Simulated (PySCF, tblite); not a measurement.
# CBrF₃: fragmentation of the cation

What do calculations give for the fragmentation of the cation of CBrF₃ (`FC(F)(F)Br`)?

Programs: tblite 0.8.0 and PySCF 2.14.0, with routines of our own; each step states its level. All values are computed. Atoms count from 0.

## (1) The starting structure

5 atoms, charge 0, multiplicity 1; geometry from: start built from the parent or by distance geometry.

## (2) Optimising the geometry with GFN2-xTB

Job settings and geometry (Å):

```
{"job": {"kind": "relax", "xc": "GFN2-xTB", "basis": "xTB"}, "charge": 0, "multiplicity": 1}
F     -0.576500    -0.633100    -1.133700
C     -0.120700    -0.013700    -0.019300
F     -0.605400    -0.618800     1.139200
F     -0.505600     1.322100    -0.036400
Br     1.825500    -0.050800     0.015800
```

The run is started by

```sh
$ OMP_NUM_THREADS=1 python redox_run.py task.json out
```

This one command runs all jobs of the session in turn.

Log:

```text
step      E/eV     max force
  0    -555.15932    2.641
  1    -555.35413    1.417
  2    -555.40838    0.800
  3    -555.41765    0.335
  4    -555.42101    0.104
  5    -555.42187    0.079
  6    -555.42208    0.056
  7    -555.42227    0.023
  8    -555.42232    0.018
  9    -555.42233    0.016
 10    -555.42235    0.013
 11    -555.42236    0.008
```

The steps of the relaxation:

| step | energy from step 0 (eV) | largest force (eV/Å) |
| --- | --- | --- |
| 0 | 0.0000 | 2.6410 |
| 1 | -0.1948 | 1.4169 |
| 2 | -0.2491 | 0.7997 |
| 3 | -0.2583 | 0.3349 |
| 4 | -0.2617 | 0.1039 |
| 5 | -0.2626 | 0.0788 |
| 6 | -0.2628 | 0.0564 |
| 7 | -0.2630 | 0.0234 |
| 8 | -0.2630 | 0.0177 |
| 9 | -0.2630 | 0.0156 |
| 10 | -0.2630 | 0.0132 |
| 11 | -0.2630 | 0.0082 |

Close pairs (by a distance rule), those that changed most:

| bond | before (Å) | after (Å) | change (Å) |
| --- | --- | --- | --- |
| C1–F2 | 1.394 | 1.319 | -0.075 |
| C1–F3 | 1.390 | 1.319 | -0.071 |
| F0–C1 | 1.354 | 1.319 | -0.035 |
| C1–Br4 | 1.947 | 1.940 | -0.007 |

The end geometry stands in the next job.

## (3) Harmonic vibrations with GFN2-xTB

Job settings and geometry (Å):

```
{"job": {"kind": "ir", "xc": "GFN2-xTB", "basis": "xTB"}, "charge": 0, "multiplicity": 1}
F     -0.574790    -0.612305    -1.078166
C     -0.112999     0.005052    -0.008369
F     -0.599433    -0.583614     1.066854
F     -0.521369     1.258889    -0.029802
Br     1.825834    -0.062316     0.015113
```

Log:

```text
mode    cm-1     km/mol
  1     268.7      1.01
  2     269.0      1.01
  3     292.7     32.90
  4     479.0     17.79
  5     479.1     17.78
  6     654.6     56.67
  7     990.2    293.16
  8    1119.7    324.99
  9    1120.2    325.53
ZPE 33.932  H(298)-E 49.224  G(298)-E -41.052 kJ/mol  S 302.78 J/(mol K)
```

Hardware: 1 thread of Arm Neoverse V1, shared host.

The strongest bands and the atoms that carry them (share of the mass-weighted mode):

| cm⁻¹ | km/mol | atoms |
| --- | --- | --- |
| 269 | 1.0 | F0 48 %, F2 31 % |
| 293 | 32.9 | Br4 46 %, F3 17 %, F2 17 %, F0 16 % |
| 479 | 17.8 | F3 34 %, F2 27 %, F0 27 %, C1 11 % |
| 479 | 17.8 | F0 32 %, F2 32 %, F3 25 %, C1 11 % |
| 655 | 56.7 | C1 35 %, F0 21 %, F2 21 %, F3 21 % |
| 990 | 293.2 | C1 53 %, F3 16 %, F2 16 %, F0 16 % |
| 1120 | 325.0 | C1 72 %, F3 15 %, F2 13 % |
| 1120 | 325.5 | C1 72 %, F0 19 % |

## (4) Optimising the geometry at PBE0-D3(BJ)/def2-SVP

Job settings and geometry (Å):

```
{"job": {"xc": "PBE0", "basis": "def2-SVP", "d3": "d3bj", "grid": 1, "kind": "geom"}, "charge": 0, "multiplicity": 1}
F     -0.574790    -0.612305    -1.078166
C     -0.112999     0.005052    -0.008369
F     -0.599433    -0.583614     1.066854
F     -0.521369     1.258889    -0.029802
Br     1.825834    -0.062316     0.015113
```

Log:

```text
step   0  E = -2910.59917094  max force = 0.003626
step   1  E = -2910.59920145  max force = 0.001317
step   2  E = -2910.59921309  max force = 0.000365
optimisation converged
```

Run time: 8.1 s. Hardware: 1 thread of Arm Neoverse V1, shared host.

Relaxation path:

| step | energy from step 0 (eV) | largest force component (eV/Å) |
| --- | --- | --- |
| 0 | 0.0000 | 0.1865 |
| 1 | -0.0008 | 0.0677 |
| 2 | -0.0011 | 0.0188 |

Close pairs (by a distance rule), those that changed most:

| bond | before (Å) | after (Å) | change (Å) |
| --- | --- | --- | --- |
| C1–Br4 | 1.940 | 1.931 | -0.009 |
| C1–F3 | 1.319 | 1.317 | -0.002 |
| C1–F2 | 1.319 | 1.317 | -0.001 |
| F0–C1 | 1.319 | 1.318 | -0.001 |

The end geometry:

```
F    -0.5698   -0.6115   -1.0792
C    -0.1121    0.0047   -0.0084
F    -0.5959   -0.5876    1.0644
F    -0.5227    1.2563   -0.0269
Br    1.8177   -0.0562    0.0157
```

| at the end point | value |
| --- | --- |
| point group (found at 0.08 Å tolerance) | C3v |
| rotational constants (GHz, main isotopes) | 5.787, 2.097, 2.097 |
| dipole moment (D) | 0.30 |

## (5) Optimising the geometry with GFN2-xTB

This step treats CBrF3+ (doublet), labelled `FC(F)=[F+].[Br]` (the label fixes atoms and charge, not where charge and spin sit).

Job settings and geometry (Å):

```
{"job": {"kind": "relax", "xc": "GFN2-xTB", "basis": "xTB"}, "charge": 1, "multiplicity": 2}
F     -0.553500    -0.617600    -1.084500
C     -0.122800     0.013400    -0.031400
F     -0.578400    -0.595200     1.067600
F     -0.525200     1.270900    -0.047500
Br     1.814400    -0.060000     0.027100
```

Log:

```text
step      E/eV     max force
  0    -537.87471    3.531
  1    -538.10098    2.453
  2    -538.38520    2.071
  3    -538.47791    1.026
  4    -538.52816    0.582
  5    -538.54860    0.469
  6    -538.57217    0.265
  7    -538.57421    0.083
  8    -538.57432    0.020
  9    -538.57435    0.021
 10    -538.57438    0.022
 11    -538.57442    0.021
 12    -538.57446    0.016
 13    -538.57448    0.010
 14    -538.57449    0.008
```

Hardware: 1 thread of Arm Neoverse V1, shared host.

Step by step:

| step | energy from step 0 (eV) | largest force (eV/Å) |
| --- | --- | --- |
| 0 | 0.0000 | 3.5310 |
| 1 | -0.2263 | 2.4527 |
| 2 | -0.5105 | 2.0713 |
| 3 | -0.6032 | 1.0261 |
| 4 | -0.6534 | 0.5823 |
| 5 | -0.6739 | 0.4685 |
| 6 | -0.6975 | 0.2652 |
| 7 | -0.6995 | 0.0835 |
| 8 | -0.6996 | 0.0198 |
| 9 | -0.6996 | 0.0209 |
| 10 | -0.6997 | 0.0222 |
| 11 | -0.6997 | 0.0213 |
| 12 | -0.6997 | 0.0156 |
| 13 | -0.6998 | 0.0104 |
| 14 | -0.6998 | 0.0081 |

Distances of close pairs at the start and the end, largest changes first:

| bond | before (Å) | after (Å) | change (Å) |
| --- | --- | --- | --- |
| C1–Br4 | 1.939 | 2.493 | +0.554 |
| C1–F2 | 1.336 | 1.262 | -0.074 |
| C1–F3 | 1.320 | 1.262 | -0.058 |
| F0–C1 | 1.301 | 1.262 | -0.039 |

The next job starts from the end point, and lists it.

## (6) Infrared spectrum with GFN2-xTB

Job settings and geometry (Å):

```
{"job": {"kind": "ir", "xc": "GFN2-xTB", "basis": "xTB"}, "charge": 1, "multiplicity": 2}
F     -0.575348    -0.619283    -1.092076
C     -0.365184     0.014014    -0.020818
F     -0.614063    -0.584841     1.061932
F     -0.537383     1.264120    -0.043806
Br     2.126464    -0.062599     0.026027
```

Log:

```text
mode    cm-1     km/mol
  1     171.9      6.44
  2     186.3      0.39
  3     186.6      0.39
  4     477.5     19.55
  5     478.0     19.57
  6     573.2    332.42
  7     961.8    155.44
  8    1421.6    373.19
  9    1422.1    373.49
ZPE 35.164  H(298)-E 51.603  G(298)-E -43.869 kJ/mol  S 320.21 J/(mol K)
```

The strongest bands and the atoms that carry them (share of the mass-weighted mode):

| cm⁻¹ | km/mol | atoms |
| --- | --- | --- |
| 172 | 6.4 | Br4 47 %, F3 14 %, F0 14 %, F2 14 % |
| 186 | 0.4 | F0 48 %, F2 38 % |
| 478 | 19.6 | F3 38 %, F0 26 %, F2 25 %, C1 12 % |
| 478 | 19.6 | F2 34 %, F0 33 %, F3 21 %, C1 11 % |
| 573 | 332.4 | C1 70 %, F2 10 %, F0 10 %, F3 10 % |
| 962 | 155.4 | F3 30 %, F2 30 %, F0 30 %, C1 10 % |
| 1422 | 373.2 | C1 71 %, F2 17 %, F0 11 % |
| 1422 | 373.5 | C1 71 %, F3 19 % |

## (7) Optimising the geometry at PBE0-D3(BJ)/def2-SVP

This step treats CBrF3+ (doublet), labelled `FC(F)=[F+].[Br]` (the label fixes atoms and charge, not where charge and spin sit).

Job settings and geometry (Å):

```
{"job": {"xc": "PBE0", "basis": "def2-SVP", "d3": "d3bj", "grid": 1, "kind": "geom"}, "charge": 1, "multiplicity": 2}
F     -0.569788    -0.611515    -1.079211
C     -0.112055     0.004737    -0.008374
F     -0.595871    -0.587594     1.064391
F     -0.522703     1.256287    -0.026904
Br     1.817660    -0.056209     0.015727
```

Log:

```text
step   0  E = -2910.16184943  max force = 0.100066
step   1  E = -2910.17499964  max force = 0.025470
step   2  E = -2910.17582181  max force = 0.036178
step   3  E = -2910.17922667  max force = 0.012509
step   4  E = -2910.17949172  max force = 0.004496
step   5  E = -2910.17964950  max force = 0.004064
step   6  E = -2910.17996992  max force = 0.001424
step   7  E = -2910.18001526  max force = 0.000440
step   8  E = -2910.18002690  max force = 0.000218
optimisation converged
```

Run time: 43 s. Hardware: 1 thread of Arm Neoverse V1, shared host.

The steps of the relaxation:

| step | energy from step 0 (eV) | largest force component (eV/Å) |
| --- | --- | --- |
| 0 | 0.0000 | 5.1456 |
| 1 | -0.3578 | 1.3097 |
| 2 | -0.3802 | 1.8603 |
| 3 | -0.4729 | 0.6432 |
| 4 | -0.4801 | 0.2312 |
| 5 | -0.4844 | 0.2090 |
| 6 | -0.4931 | 0.0732 |
| 7 | -0.4943 | 0.0226 |
| 8 | -0.4946 | 0.0112 |

Distances of close pairs at the start and the end, largest changes first:

| bond | before (Å) | after (Å) | change (Å) |
| --- | --- | --- | --- |
| C1–Br4 | 1.931 | 2.343 | +0.412 |
| F0–C1 | 1.318 | 1.261 | -0.056 |
| C1–F2 | 1.317 | 1.261 | -0.056 |
| C1–F3 | 1.317 | 1.264 | -0.053 |

Final coordinates:

```xyz
5

F    -0.5429   -0.6519   -1.0727
C    -0.3194   -0.0095   -0.0103
F    -0.5748   -0.6114    1.0685
F    -0.5681    1.2295   -0.0382
Br    2.0225    0.0490    0.0182
```

| at the end point | value |
| --- | --- |
| point group (found at 0.08 Å tolerance) | C3v |
| rotational constants (GHz, main isotopes) | 5.779, 1.790, 1.789 |
| ⟨S²⟩ | 0.754 |

## (8) Single point (CBrF₃): PBE0-D3(BJ)/def2-TZVP

Geometry: PBE0-D3(BJ)/def2-SVP.

Job settings and geometry (Å):

```
{"job": {"kind": "sp", "xc": "PBE0", "basis": "def2-TZVP", "d3": "d3bj", "grid": 2}, "charge": 0, "multiplicity": 1}
F     -0.569788    -0.611515    -1.079211
C     -0.112055     0.004737    -0.008374
F     -0.595871    -0.587594     1.064391
F     -0.522703     1.256287    -0.026904
Br     1.817660    -0.056209     0.015727
```

Log:

```text
coarse grid: 28416 points
cycle   1  E = -2911.1703550854  dE = -1.485e-01  |g| = 9.593e-01  |ddm| = 2.043e+00
cycle   2  E = -2910.9568200003  dE =  2.135e-01  |g| = 1.530e+00  |ddm| = 1.060e+00
cycle   3  E = -2911.3207204221  dE = -3.639e-01  |g| = 8.205e-02  |ddm| = 6.577e-01
cycle   4  E = -2911.3212119614  dE = -4.915e-04  |g| = 3.043e-02  |ddm| = 5.483e-02
cycle   5  E = -2911.3213454053  dE = -1.334e-04  |g| = 9.979e-03  |ddm| = 2.636e-02
cycle   6  E = -2911.3213660435  dE = -2.064e-05  |g| = 8.445e-04  |ddm| = 7.370e-03
cycle   7  E = -2911.3213661476  dE = -1.041e-07  |g| = 2.357e-04  |ddm| = 8.464e-04
final grid: 59096 points
cycle   8  E = -2911.3213628400  dE = -1.640e-08  |g| = 2.608e-04  |ddm| = 5.855e-04
cycle   9  E = -2911.3213628332  dE =  6.791e-09  |g| = 3.259e-04  |ddm| = 3.342e-04
cycle  10  E = -2911.3213628512  dE = -1.800e-08  |g| = 4.893e-05  |ddm| = 1.771e-04
cycle  11  E = -2911.3213628516  dE = -3.170e-10  |g| = 2.691e-06  |ddm| = 2.597e-05
converged SCF energy = -2911.3213628516
```

It took 5.5 s on 1 thread of Arm Neoverse V1, shared host; peak memory 0.59 GiB.

## (9) Single point (CBrF3+ (doublet)): PBE0-D3(BJ)/def2-TZVP

Geometry: PBE0-D3(BJ)/def2-SVP, that of another charge or spin state.

Job settings and geometry (Å):

```
{"job": {"kind": "sp", "xc": "PBE0", "basis": "def2-TZVP", "d3": "d3bj", "grid": 2}, "charge": 1, "multiplicity": 2}
F     -0.569788    -0.611515    -1.079211
C     -0.112055     0.004737    -0.008374
F     -0.595871    -0.587594     1.064391
F     -0.522703     1.256287    -0.026904
Br     1.817660    -0.056209     0.015727
```

Log:

```text
final grid: 59096 points
cycle   1  E = -2910.8440147026  dE = -4.641e-03  |g| = 3.148e-01  |ddm| = 6.357e-01
cycle   2  E = -2910.8255600418  dE =  1.845e-02  |g| = 4.383e-01  |ddm| = 5.578e-01
cycle   3  E = -2910.8857373333  dE = -6.018e-02  |g| = 4.597e-02  |ddm| = 2.559e-01
cycle   4  E = -2910.8864761939  dE = -7.389e-04  |g| = 1.931e-02  |ddm| = 4.002e-02
cycle   5  E = -2910.8866118048  dE = -1.356e-04  |g| = 5.415e-03  |ddm| = 1.259e-02
cycle   6  E = -2910.8866331184  dE = -2.131e-05  |g| = 2.815e-03  |ddm| = 7.630e-03
cycle   7  E = -2910.8866378785  dE = -4.760e-06  |g| = 8.704e-04  |ddm| = 3.026e-03
cycle   8  E = -2910.8866383303  dE = -4.518e-07  |g| = 5.706e-04  |ddm| = 1.231e-03
cycle   9  E = -2910.8866384879  dE = -1.576e-07  |g| = 1.005e-04  |ddm| = 5.199e-04
cycle  10  E = -2910.8866384975  dE = -9.547e-09  |g| = 3.779e-05  |ddm| = 1.641e-04
converged SCF energy = -2910.8866384975
```

It took 9.5 s on 1 thread of Arm Neoverse V1, shared host; peak memory 0.6 GiB.

## (10) Single point (CBrF3): PBE0-D3(BJ)/def2-TZVP

Geometry: PBE0-D3(BJ)/def2-SVP, that of another charge or spin state.

Job settings and geometry (Å):

```
{"job": {"kind": "sp", "xc": "PBE0", "basis": "def2-TZVP", "d3": "d3bj", "grid": 2}, "charge": 0, "multiplicity": 1}
F     -0.542860    -0.651867    -1.072731
C     -0.319359    -0.009539    -0.010328
F     -0.574797    -0.611377     1.068508
F     -0.568109     1.229497    -0.038215
Br     2.022477     0.048993     0.018190
```

Log:

```text
coarse grid: 28416 points
cycle   1  E = -2911.1013826543  dE = -5.189e-02  |g| = 9.500e-01  |ddm| = 2.054e+00
cycle   2  E = -2910.6808434577  dE =  4.205e-01  |g| = 1.720e+00  |ddm| = 1.609e+00
cycle   3  E = -2911.2750735049  dE = -5.942e-01  |g| = 2.185e-01  |ddm| = 1.189e+00
cycle   4  E = -2911.2809046085  dE = -5.831e-03  |g| = 1.045e-01  |ddm| = 2.395e-01
cycle   5  E = -2911.2834445309  dE = -2.540e-03  |g| = 1.304e-02  |ddm| = 9.407e-02
cycle   6  E = -2911.2834665601  dE = -2.203e-05  |g| = 2.340e-03  |ddm| = 8.151e-03
cycle   7  E = -2911.2834675590  dE = -9.989e-07  |g| = 3.179e-04  |ddm| = 1.637e-03
final grid: 59096 points
cycle   8  E = -2911.2834425232  dE = -3.238e-09  |g| = 4.147e-04  |ddm| = 8.203e-04
cycle   9  E = -2911.2834424747  dE =  4.848e-08  |g| = 6.314e-04  |ddm| = 8.528e-04
cycle  10  E = -2911.2834425547  dE = -7.997e-08  |g| = 5.985e-05  |ddm| = 5.319e-04
cycle  11  E = -2911.2834425555  dE = -7.653e-10  |g| = 1.239e-05  |ddm| = 4.706e-05
converged SCF energy = -2911.2834425555
```

Run time: 5.1 s. Hardware: 1 thread of Arm Neoverse V1, shared host; peak memory 0.6 GiB.

## (11) Single point (CBrF3+ (doublet), FC(F)=[F+].[Br]): PBE0-D3(BJ)/def2-TZVP

Geometry: PBE0-D3(BJ)/def2-SVP.

Job settings and geometry (Å):

```
{"job": {"kind": "sp", "xc": "PBE0", "basis": "def2-TZVP", "d3": "d3bj", "grid": 2}, "charge": 1, "multiplicity": 2}
F     -0.542860    -0.651867    -1.072731
C     -0.319359    -0.009539    -0.010328
F     -0.574797    -0.611377     1.068508
F     -0.568109     1.229497    -0.038215
Br     2.022477     0.048993     0.018190
```

Log:

```text
final grid: 59096 points
cycle   1  E = -2910.8657805694  dE = -1.887e-02  |g| = 2.952e-01  |ddm| = 6.917e-01
cycle   2  E = -2910.8406252597  dE =  2.516e-02  |g| = 4.065e-01  |ddm| = 6.131e-01
cycle   3  E = -2910.9018662971  dE = -6.124e-02  |g| = 3.711e-02  |ddm| = 3.270e-01
cycle   4  E = -2910.9023101076  dE = -4.438e-04  |g| = 1.067e-02  |ddm| = 2.909e-02
cycle   5  E = -2910.9023666527  dE = -5.655e-05  |g| = 5.397e-03  |ddm| = 1.193e-02
cycle   6  E = -2910.9023767276  dE = -1.007e-05  |g| = 1.112e-03  |ddm| = 2.824e-03
cycle   7  E = -2910.9023779152  dE = -1.188e-06  |g| = 3.205e-04  |ddm| = 1.716e-03
cycle   8  E = -2910.9023782424  dE = -3.272e-07  |g| = 1.157e-04  |ddm| = 1.239e-03
cycle   9  E = -2910.9023782799  dE = -3.751e-08  |g| = 8.037e-05  |ddm| = 4.791e-04
cycle  10  E = -2910.9023782832  dE = -3.276e-09  |g| = 3.135e-05  |ddm| = 9.612e-05
converged SCF energy = -2910.9023782832
```

It took 9.3 s on 1 thread of Arm Neoverse V1, shared host; peak memory 0.6 GiB.

## (12) Geometry optimisation with GFN2-xTB

This step treats CF₃+, `FC(F)=[F+]`.

Job settings and geometry (Å):

```
{"job": {"kind": "relax", "xc": "GFN2-xTB", "basis": "xTB"}, "charge": 1, "multiplicity": 1}
F     -0.553500    -0.617600    -1.084500
C     -0.122800     0.013400    -0.031400
F     -0.578400    -0.595200     1.067600
F     -0.525200     1.270900    -0.047500
```

Log:

```text
step      E/eV     max force
  0    -425.93020    7.853
  1    -426.93148    4.181
  2    -427.39304    1.677
  3    -427.50825    0.941
  4    -427.51337    0.399
  5    -427.51479    0.029
  6    -427.51482    0.016
  7    -427.51483    0.004
```

Relaxation path:

| step | energy from step 0 (eV) | largest force (eV/Å) |
| --- | --- | --- |
| 0 | 0.0000 | 7.8529 |
| 1 | -1.0013 | 4.1812 |
| 2 | -1.4628 | 1.6775 |
| 3 | -1.5780 | 0.9414 |
| 4 | -1.5832 | 0.3991 |
| 5 | -1.5846 | 0.0285 |
| 6 | -1.5846 | 0.0157 |
| 7 | -1.5846 | 0.0041 |

Distances of close pairs at the start and the end, largest changes first:

| bond | before (Å) | after (Å) | change (Å) |
| --- | --- | --- | --- |
| C1–F2 | 1.336 | 1.237 | -0.099 |
| C1–F3 | 1.320 | 1.237 | -0.083 |
| F0–C1 | 1.301 | 1.237 | -0.064 |

The next job starts from the end point, and lists it.

## (13) Infrared spectrum with GFN2-xTB

Job settings and geometry (Å):

```
{"job": {"kind": "ir", "xc": "GFN2-xTB", "basis": "xTB"}, "charge": 1, "multiplicity": 1}
F     -0.448115    -0.617373    -1.085487
C     -0.445030     0.017976    -0.023845
F     -0.468966    -0.583923     1.056863
F     -0.417837     1.254781    -0.043337
```

Log:

```text
mode    cm-1     km/mol
  1     495.3     28.78
  2     495.5     28.79
  3     623.5     90.50
  4     998.1      0.00
  5    1564.4    490.50
  6    1564.7    490.67
ZPE 34.341  H(298)-E 45.956  G(298)-E -29.493 kJ/mol  S 253.06 J/(mol K)
```

Hardware: 1 thread of Arm Neoverse V1, shared host.

Which atoms move in the most intense modes:

| cm⁻¹ | km/mol | atoms |
| --- | --- | --- |
| 495 | 28.8 | F3 36 %, F2 33 %, F0 20 %, C1 11 % |
| 496 | 28.8 | F0 39 %, F2 26 %, F3 23 %, C1 11 % |
| 624 | 90.5 | C1 83 % |
| 1564 | 490.5 | C1 71 %, F0 19 % |
| 1565 | 490.7 | C1 71 %, F3 16 %, F2 12 % |

## (14) Optimising the geometry at PBE0-D3(BJ)/def2-SVP

This step treats CF3+, `FC(F)=[F+]`.

Job settings and geometry (Å):

```
{"job": {"xc": "PBE0", "basis": "def2-SVP", "d3": "d3bj", "grid": 1, "kind": "geom"}, "charge": 1, "multiplicity": 1}
F     -0.448115    -0.617373    -1.085487
C     -0.445030     0.017976    -0.023845
F     -0.468966    -0.583923     1.056863
F     -0.417837     1.254781    -0.043337
```

Log:

```text
step   0  E = -336.65472120  max force = 0.013959
step   1  E = -336.65521063  max force = 0.001413
step   2  E = -336.65522241  max force = 0.001253
step   3  E = -336.65516597  max force = 0.006142
step   4  E = -336.65522547  max force = 0.002722
step   5  E = -336.65524292  max force = 0.001182
step   6  E = -336.65524087  max force = 0.001289
step   7  E = -336.65524477  max force = 0.000369
step   8  E = -336.65524513  max force = 0.000220
optimisation converged
```

It took 6.3 s on 1 thread of Arm Neoverse V1, shared host.

Along the way: (the energy doesn't fall at every step)

| step | energy from step 0 (eV) | largest force component (eV/Å) |
| --- | --- | --- |
| 0 | 0.0000 | 0.7178 |
| 1 | -0.0133 | 0.0727 |
| 2 | -0.0136 | 0.0644 |
| 3 | -0.0121 | 0.3158 |
| 4 | -0.0137 | 0.1400 |
| 5 | -0.0142 | 0.0608 |
| 6 | -0.0141 | 0.0663 |
| 7 | -0.0142 | 0.0190 |
| 8 | -0.0143 | 0.0113 |

Close pairs (by a distance rule), those that changed most:

| bond | before (Å) | after (Å) | change (Å) |
| --- | --- | --- | --- |
| C1–F2 | 1.237 | 1.228 | -0.009 |
| C1–F3 | 1.237 | 1.228 | -0.009 |
| F0–C1 | 1.237 | 1.228 | -0.009 |

The final coordinates are the input of the step that follows.

| at the end point | value |
| --- | --- |
| point group (found at 0.08 Å tolerance) | D3h |
| rotational constants (GHz, main isotopes) | 11.772, 11.742, 5.878 |

## (15) Single point (CF3+): PBE0-D3(BJ)/def2-TZVP

Geometry: PBE0-D3(BJ)/def2-SVP.

Job settings and geometry (Å):

```
{"job": {"kind": "sp", "xc": "PBE0", "basis": "def2-TZVP", "d3": "d3bj", "grid": 2}, "charge": 1, "multiplicity": 1}
F     -0.461020    -0.740462    -0.990511
C     -0.445203     0.017907    -0.024359
F     -0.470811    -0.439330     1.114995
F     -0.402909     1.233337    -0.195903
```

Log:

```text
coarse grid: 4344 points
cycle   1  E = -336.9056761110  dE =  1.486e+00  |g| = 9.046e-01  |ddm| = 1.896e+00
cycle   2  E = -336.7759974551  dE =  1.297e-01  |g| = 1.374e+00  |ddm| = 1.061e+00
cycle   3  E = -337.0570613779  dE = -2.811e-01  |g| = 1.177e-01  |ddm| = 5.564e-01
cycle   4  E = -337.0588232336  dE = -1.762e-03  |g| = 1.252e-02  |ddm| = 5.023e-02
cycle   5  E = -337.0588407492  dE = -1.752e-05  |g| = 1.099e-03  |ddm| = 5.786e-03
cycle   6  E = -337.0588408996  dE = -1.504e-07  |g| = 2.221e-04  |ddm| = 6.790e-04
final grid: 46024 points
cycle   7  E = -337.0637115464  dE = -3.410e-05  |g| = 2.340e-03  |ddm| = 1.491e-02
cycle   8  E = -337.0637116878  dE = -1.414e-07  |g| = 2.029e-03  |ddm| = 1.509e-03
cycle   9  E = -337.0637121442  dE = -4.565e-07  |g| = 5.257e-04  |ddm| = 8.041e-04
cycle  10  E = -337.0637121848  dE = -4.061e-08  |g| = 1.098e-04  |ddm| = 2.603e-04
cycle  11  E = -337.0637121868  dE = -1.964e-09  |g| = 1.995e-05  |ddm| = 5.429e-05
converged SCF energy = -337.0637121868
```

Wall time 1.6 s (1 thread of Arm Neoverse V1, shared host).

## (16) Relaxing the molecule with GFN2-xTB

This step treats CBrF₂+, `FC(F)=[Br+]`.

Job settings and geometry (Å):

```
{"job": {"kind": "relax", "xc": "GFN2-xTB", "basis": "xTB"}, "charge": 1, "multiplicity": 1}
C     -0.095800    -0.001400    -0.013700
F     -0.606600    -0.578900     1.041400
F     -0.505300     1.248700    -0.023700
Br     1.815200    -0.041600    -0.004900
```

Log:

```text
step      E/eV     max force
  0    -409.17102    5.783
  1    -409.70560    3.926
  2    -410.32832    1.349
  3    -410.42320    1.447
  4    -410.44508    0.343
  5    -410.44695    0.047
  6    -410.44701    0.036
  7    -410.44708    0.032
  8    -410.44712    0.023
  9    -410.44714    0.012
 10    -410.44714    0.006
```

The steps of the relaxation:

| step | energy from step 0 (eV) | largest force (eV/Å) |
| --- | --- | --- |
| 0 | 0.0000 | 5.7835 |
| 1 | -0.5346 | 3.9265 |
| 2 | -1.1573 | 1.3495 |
| 3 | -1.2522 | 1.4471 |
| 4 | -1.2741 | 0.3433 |
| 5 | -1.2759 | 0.0468 |
| 6 | -1.2760 | 0.0359 |
| 7 | -1.2761 | 0.0322 |
| 8 | -1.2761 | 0.0227 |
| 9 | -1.2761 | 0.0124 |
| 10 | -1.2761 | 0.0064 |

Distances of close pairs at the start and the end, largest changes first:

| bond | before (Å) | after (Å) | change (Å) |
| --- | --- | --- | --- |
| C0–Br3 | 1.911 | 1.781 | -0.131 |
| C0–F2 | 1.316 | 1.259 | -0.057 |
| C0–F1 | 1.307 | 1.259 | -0.048 |

The final coordinates are the input of the step that follows.

(Continued in part 2 of 4.)
